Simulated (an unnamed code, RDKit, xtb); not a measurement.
Species: C2Cl4, net charge 0, singlet state. SMILES: ClC(Cl)=C(Cl)Cl

Atoms: C1, C2, Cl3, Cl4, Cl5, Cl6. Bonds: C1-C2, C1-Cl3, C1-Cl4, C2-Cl5, C2-Cl6.

Optimised bond lengths (Å) and angles (degrees) at several levels: GFN-FF with xtb; MMFF94 with RDKit; UFF with RDKit; GFN1-xTB with xtb; GFN2-xTB with xtb; B3LYP-D3(BJ)/def2-TZVP with the unnamed code.

| coordinate | GFN-FF | MMFF94 | UFF | GFN1-xTB | GFN2-xTB | B3LYP-D3(BJ)/def2-TZVP |
|---|---|---|---|---|---|---|
| C1-C2 | 1.330 | 1.344 | 1.345 | 1.335 | 1.338 | 1.339 |
| C1-Cl3 | 1.745 | 1.738 | 1.761 | 1.715 | 1.712 | 1.718 |
| C2-C1-Cl3 | 120.2 | 122.6 | 121.4 | 122.1 | 122.0 | 122.4 |
| Cl3-C1-Cl4 | 119.5 | 114.8 | 117.2 | 115.9 | 116.0 | 115.3 |
